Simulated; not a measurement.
# One shape, several levels: singlet [AlH2O2]+

We compute a comparison of 6 runs (B3LYP/STO-3G, BLYP/STO-3G, HSE06/STO-3G, r2SCAN/STO-3G, MP2/STO-3G, CCSDTQ/STO-3G) of singlet [AlH2O2]+. 

The results are computed with an electronic-structure code.

52 further runs of the same task are left out: 3 that didn't finish, 49 set aside as unsound or not needed.

## 1. Starting point

[AlH2O2]+ has 5 atoms, charge +1, and is taken as a singlet. As SMILES of the parent species, `[OH][Al][OH]`. The shape is that of a PBE0-D4/def2-TZVP optimisation. This is one conformer, not always the lowest. That shape belongs to the parent species and isn't relaxed for this state.

Bond lengths: O1–Al2 1.696 Å, Al2–O3 1.703 Å, O1–H4 0.958 Å, O3–H5 0.956 Å. Angles: O1–Al2–O3 119.0°, Al2–O1–H4 122.5°, Al2–O3–H5 123.1°.

## 2. The energy at B3LYP/STO-3G (run 1)

in.yaml

```yaml
crystal:
  periodic: [false, false, false]
  atoms:
    - {symbol: O, position_ang: [-1.573500, -0.324600, -0.237500]}
    - {symbol: Al, position_ang: [0.018500, -0.825100, 0.065000]}
    - {symbol: O, position_ang: [1.249400, 0.348300, 0.160000]}
    - {symbol: H, position_ang: [-1.809700, 0.595800, -0.359200]}
    - {symbol: H, position_ang: [2.165100, 0.131800, 0.330400]}
basis:
  gaussian:
    orbitals: STO-3G
total_charge: 1
hamiltonian:
  xc: {name: B3LYP}
accuracy: high
```

Command:

```bash
$ dft run in.yaml --threads 1 --pin off --max-ram 2610MiB --events-out events.jsonl --progress --plain --runs-dir runs
```

The log of the run:

```text
Warning: RAYON_NUM_THREADS=1 ignored (pool sized by the plan → 1); use --threads N
Functional definition: B3LYP
  name "B3LYP"
  parameter a0 = 0.2
  parameter ax = 0.72
  parameter ac = 0.81
  exchange = (1 - a0 - ax)*slater_x + ax*b88_x + a0*exact_x
  correlation = (1 - ac)*vwn_rpa_c + ac*lyp_c
380 factors; integrals over basis functions are off by at most 3.2e-8 eV
mean field evaluation 1: about -10569.8449 eV, gradient 5.3e1 eV
mean field evaluation 2: about -10505.5710 eV, gradient 1.4e2 eV
mean field evaluation 4: about -10580.9042 eV, gradient 9.8e0 eV
mean field evaluation 8: about -10581.2059 eV, gradient 1.8e-1 eV
mean field evaluation 16: about -10581.2060 eV, gradient 1.7e-6 eV
mean field -10581.20599827 eV, -388.8521482374 hartree, gradient 3.2e-8 eV, S^2 0.000000; 0 other end points of the search recorded, 0 dependent functions left out
reference -10581.20602635 eV, -388.8521492691 hartree; 15, 15 occupied and 6, 6 virtual orbitals, 380 factors
Total energy: -10581.20602635 eV, -388.8521492691 hartree
```

Wall time 1.2 s (1 thread of Arm Neoverse V1, shared host); peak memory 0.097 GiB.

## 3. The energy at BLYP/STO-3G (run 2)

input.yaml

```yaml
crystal:
  periodic: [false, false, false]
  atoms:
    - {symbol: O, position_ang: [-1.573500, -0.324600, -0.237500]}
    - {symbol: Al, position_ang: [0.018500, -0.825100, 0.065000]}
    - {symbol: O, position_ang: [1.249400, 0.348300, 0.160000]}
    - {symbol: H, position_ang: [-1.809700, 0.595800, -0.359200]}
    - {symbol: H, position_ang: [2.165100, 0.131800, 0.330400]}
basis:
  gaussian:
    orbitals: STO-3G
total_charge: 1
hamiltonian:
  xc: {name: BLYP}
accuracy: high
```

Command:

```bash
$ dft run input.yaml --threads 1 --pin off --max-ram 2610MiB --events-out events.jsonl --progress --plain --runs-dir runs
```

The log of the run:

```text
Warning: RAYON_NUM_THREADS=1 ignored (pool sized by the plan → 1); use --threads N
Functional definition: BLYP
  name "BLYP"
  parameter beta = 0.0042
  parameter a = 0.04918
  parameter b = 0.132
  parameter c = 0.2533
  parameter d = 0.349
  exchange = b88_x(beta = beta)
  correlation = lyp_c(a = a, b = b, c = c, d = d)
380 factors; integrals over basis functions are off by at most 3.2e-8 eV
mean field evaluation 1: about -10566.2479 eV, gradient 5.6e1 eV
mean field evaluation 2: about -10467.7691 eV, gradient 1.6e2 eV
mean field evaluation 4: about -10568.9698 eV, gradient 5.7e1 eV
mean field evaluation 8: about -10579.5535 eV, gradient 2.8e-1 eV
mean field evaluation 16: about -10579.5154 eV, gradient 2.6e-5 eV
mean field -10579.51538041 eV, -388.7900191771 hartree, gradient 1.9e-8 eV, S^2 0.000000; 1 other end points of the search recorded, 0 dependent functions left out
reference -10579.51541865 eV, -388.7900205823 hartree; 15, 15 occupied and 6, 6 virtual orbitals, 380 factors
Total energy: -10579.51541865 eV, -388.7900205823 hartree
```

Run time: 1.3 s. Hardware: 1 thread of Arm Neoverse V1, shared host; peak memory 0.097 GiB.

Runs 3 to 5 aren't shown in full; the table further down has their settings and results.

## 4. A single-point energy at CCSDTQ/STO-3G (run 6)

input.yaml, as its differences from that of step 3:

```diff
@@ -1 +1,4 @@
+basis:
+  gaussian:
+    orbitals: STO-3G
 crystal:
@@ -8,8 +11,8 @@
     - {symbol: H, position_ang: [2.165100, 0.131800, 0.330400]}
-basis:
-  gaussian:
-    orbitals: STO-3G
+accuracy: high
 total_charge: 1
-hamiltonian:
-  xc: {name: BLYP}
-accuracy: high
+correlation:
+  method: ccsdtq
+  frozen_orbitals: {Al: 5, H: 0, O: 1}
+scf:
+  omitted_lower_state_checks: [cluster_reference, increment]
```

Command:

```bash
$ dft run input.yaml --threads 1 --pin off --max-ram 2610MiB --events-out events.jsonl --progress --plain --runs-dir runs
```

The log of the run:

```text
Warning: RAYON_NUM_THREADS=1 ignored (pool sized by the plan → 1); use --threads N
[... 11 lines left out ...]
7 core orbitals not correlated: weight in the atoms' cores, before any rotation towards them, 1.000 or more for the frozen orbitals, at most 0.000 for the correlated occupied ones
[... 42 lines left out ...]
Total energy: -10553.80139481 eV, -387.8450476358 hartree
Checks for a lower state left out: cluster_reference, increment
```

It took 13 s on 1 thread of Arm Neoverse V1, shared host; peak memory 0.14 GiB.

## 5. All runs side by side

```
run          level  frozen core orbitals  energy (Eh)  wall time
  1   B3LYP/STO-3G                     –  -388.852149      1.2 s
  2    BLYP/STO-3G                     –  -388.790021      1.3 s
  3   HSE06/STO-3G                     –  -388.593210      1.4 s
  4  r2SCAN/STO-3G                     –  -388.781233      2.9 s
  5     MP2/STO-3G                     7  -387.808513     0.14 s
  6  CCSDTQ/STO-3G                     7  -387.845048       13 s
```

## 6. Results

| quantity | value |
| --- | --- |
| run 6: total energy | -387.84505 Eh |
| run 6: correlation energy (7 core orbitals frozen) | -152.3 mEh |
| run 6: T1 diagnostic | 0.034 |

What this shows: Totals of different functionals can't be ranked against each other. In runs 5, 6 the log says that unrestricted orbitals would lower the reference, so the values rest on an unstable closed-shell determinant (other closed-shell runs at this shape may share the fault). In runs 1, 2, 3, 4, 5, 6 the basis is minimal, so the values are rough. All runs together took 20 s, the longest 13 s.
